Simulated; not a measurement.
Problem. Name a neutral molecule of C, F, O and H with LUMO energy (ωB97M-V/def2-TZVPP) between 2.60 and 2.90 eV and HOMO–LUMO gap (PBE0/def2-TZVPP) between 8.50 and 8.80 eV (PBE0-D4/def2-TZVP geometry).

Solution. `FC1CCOC1` (2.66 eV, 8.64 eV); `COCCCF` (2.60 eV, 8.77 eV). Other molecules can fit too; these were computed, each in one conformer that needn't be the lowest.

Wall times of runs on species here: PBE0-D4/def2-TZVP vibrational analysis (2 runs), 2.4 to 4.8 min each. They ran on 4 to 8 threads of AMD EPYC 7R43 or Arm Neoverse V2. Shared hosts; development build.
